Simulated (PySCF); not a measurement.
# One shape, several levels: H3O+ (SMILES [OH3+])

Aim: a comparison of 6 runs (HF/STO-3G, B2PLYP/aug-cc-pVTZ, BHLYP/aug-cc-pVTZ, wB97M-V/aug-cc-pVTZ, SCS-MP2/aug-cc-pVTZ, CCSD(T)/aug-cc-pVTZ) of H3O+. The job is set up through a Python script.

Program for the calculation: PySCF 2.14.0.

3 further runs of the same task are left out: 3 set aside as unsound or not needed. Runs told in other sessions of the task aren't counted.

**1. The molecule**

H3O+: 4 atoms, total charge +1, spin state singlet. SMILES: `[OH3+]`. The coordinates come from a GFN2-xTB relaxation.

Bond lengths: O1–H2 0.983 Å, O1–H3 0.983 Å, O1–H4 0.984 Å. Angles: H2–O1–H3 112.0°, H2–O1–H4 112.0°, H3–O1–H4 112.0°.

**2. The energy at HF/STO-3G (run 1)**

input.py

```python
# [OH3+]
from pyscf import gto, scf

system = gto.M(
    atom='''
O        0.196050      -0.061020      -0.056900
H        0.214230       0.919440       0.016470
H       -0.413410      -0.366620      -0.765680
H        0.003130      -0.491800       0.806120
''',
    max_memory=1860,
    charge=1,
    spin=0,
    verbose=3,
    basis='sto-3g',
)

mf = scf.RHF(system)
mf.conv_tol = 1e-10
mf.kernel()
if not mf.converged:
    mf = mf.newton().run(mf.mo_coeff, mf.mo_occ)

energy = mf.e_tot
print('E(%s) = %.9f' % ('HF', energy))
```

Command:

```console
OMP_NUM_THREADS=1 python input.py
```

What it wrote:

```text
converged SCF energy = -75.3299898586094
E(HF) = -75.329989859
```

It took 0.62 s on 1 thread of Arm Neoverse V1, shared host; peak memory 0.096 GiB.

**3. A single-point energy at B2PLYP/aug-cc-pVTZ (run 2)**

input.py

```python
# [OH3+]
from pyscf import gto, dft, mp

mol = gto.M(
    atom='''
O      0.370481    -0.115311    -0.107525
H      0.404836     1.737490     0.031124
H     -0.781232    -0.692811    -1.446925
H      0.005915    -0.929367     1.523346
''',
    charge=1,
    verbose=3,
    basis='aug-cc-pvtz',
    unit='bohr',
    max_memory=1860,
    spin=0,
)

ks = dft.RKS(mol)
ks.xc = '0.53*HF + 0.47*B88, 0.73*LYP'
ks.conv_tol = 1e-10
ks.grids.level = 5
ks.kernel()
if not ks.converged:
    ks = ks.newton().run(ks.mo_coeff, ks.mo_occ)

pt = mp.MP2(ks, frozen=1).run()
energy = ks.e_tot + 0.27 * pt.e_corr
print('PT2 part  %.8f' % (0.27 * pt.e_corr))
print('E = %.10f Eh' % energy)
```

Command:

```console
OMP_NUM_THREADS=1 python input.py
```

What it wrote:

```text
converged SCF energy = -76.6033581634724
E(RMP2) = -76.9099622528429  E_corr = -0.306604089370493
E(SCS-RMP2) = -76.9087674498685  E_corr = -0.305409286396069
PT2 part  -0.08278310
E = -76.6861412676 Eh
```

Run time: 9 s. Hardware: 1 thread of Arm Neoverse V1, shared host; peak memory 0.58 GiB.

Runs 3 to 4 aren't shown in full; the table further down has their settings and results.

**4. The energy at SCS-MP2/aug-cc-pVTZ (run 5)**

run.py

```python
from pyscf import gto, scf, mp

mol = gto.M(
    atom='''
O        0.196050      -0.061020      -0.056900
H        0.214230       0.919440       0.016470
H       -0.413410      -0.366620      -0.765680
H        0.003130      -0.491800       0.806120
''',
    charge=1,
    verbose=3,
    spin=0,
    basis='aug-cc-pvtz',
    max_memory=1860,
)

myscf = scf.RHF(mol)
myscf.conv_tol = 1e-10
myscf.kernel()
if not myscf.converged:
    myscf = myscf.newton().run(myscf.mo_coeff, myscf.mo_occ)

pt = mp.MP2(myscf, frozen=1).run()
e_final = myscf.e_tot + 1.2 * pt.e_corr_os + pt.e_corr_ss / 3
print(f'total energy: {e_final:.8f} hartree')
```

Command:

```console
OMP_NUM_THREADS=1 python run.py
```

What it wrote:

```text
converged SCF energy = -76.3392425037907
E(RMP2) = -76.6001425923624  E_corr = -0.260900088571621
E(SCS-RMP2) = -76.5994334436819  E_corr = -0.260190939891161
total energy: -76.59943344 hartree
```

Run time: 2.9 s. Hardware: 1 thread of Arm Neoverse V1, shared host; peak memory 0.3 GiB.

**5. The energy at CCSD(T)/aug-cc-pVTZ (run 6)**

geometry.xyz

```xyz
4

O      0.196050    -0.061020    -0.056900
H      0.214230     0.919440     0.016470
H     -0.413410    -0.366620    -0.765680
H      0.003130    -0.491800     0.806120
```

job.py

```python
from pyscf import gto, scf, cc

mol = gto.M(
    atom='geometry.xyz',
    basis='aug-cc-pvtz',
    max_memory=1860,
    charge=1,
    verbose=3,
)

calc0 = scf.RHF(mol)
calc0.conv_tol = 1e-10
calc0.kernel()
if not calc0.converged:
    calc0 = calc0.newton().run(calc0.mo_coeff, calc0.mo_occ)

mycc = cc.CCSD(calc0, frozen=1)
mycc.kernel()
e_t = mycc.ccsd_t()
energy = mycc.e_tot + e_t
print('Final energy', energy)
```

Command:

```console
OMP_NUM_THREADS=1 python job.py
```

What it wrote:

```text
converged SCF energy = -76.3392425037907
E(CCSD) = -76.60819251824391  E_corr = -0.2689500144531669
CCSD(T) correction = -0.00738345615805378
Final energy -76.61557597440196
```

Wall time 33 s (1 thread of Arm Neoverse V1, shared host); peak memory 1.6 GiB.

**6. Overview of the runs**

| run | level | frozen core orbitals | integration grid | energy (Eh) | HOMO energy (eV) | LUMO energy (eV) | HOMO–LUMO gap (eV) | wall time |
| --- | --- | --- | --- | --- | --- | --- | --- | --- |
| 1 | HF/STO-3G | – | – | -75.329990 | -24.89 | 2.59 | 27.49 | 0.62 s |
| 2 | B2PLYP/aug-cc-pVTZ | 1 | 5 | -76.686141 | -22.70 | -6.38 | 16.32 | 9 s |
| 3 | BHLYP/aug-cc-pVTZ | – | 5 | -76.696529 | -22.70 | -6.65 | 16.05 | 8.7 s |
| 4 | wB97M-V/aug-cc-pVTZ | – | 5 | -76.703090 | -23.27 | -5.85 | 17.41 | 30 s |
| 5 | SCS-MP2/aug-cc-pVTZ | 1 | – | -76.599433 | -25.92 | -4.70 | 21.23 | 2.9 s |
| 6 | CCSD(T)/aug-cc-pVTZ | 1 | – | -76.615576 | -25.92 | -4.70 | 21.23 | 33 s |

**7. Summary of results**

| quantity | value |
| --- | --- |
| run 6: total energy | -76.61558 Eh |
| run 6: HOMO energy (Hartree–Fock orbitals) | -25.92 eV |
| run 6: LUMO energy (Hartree–Fock orbitals) | -4.70 eV |
| run 6: HOMO–LUMO gap (Hartree–Fock orbitals) | 21.23 eV |
| run 6: correlation energy (1 core orbital frozen) | -276.3 mEh |
| run 6: (T) correction | -7.38 mEh |
| run 6: T1 diagnostic | 0.006 |

In words: Over runs 1, 2, 3, 4 the HOMO–LUMO gap runs from 16.05 eV (BHLYP/aug-cc-pVTZ) to 27.49 eV (HF/STO-3G). The two ends differ in method and basis. Totals of different functionals can't be ranked against each other. In run 1 the basis is minimal, so the values are rough. All runs together took 85 s, the longest 33 s.
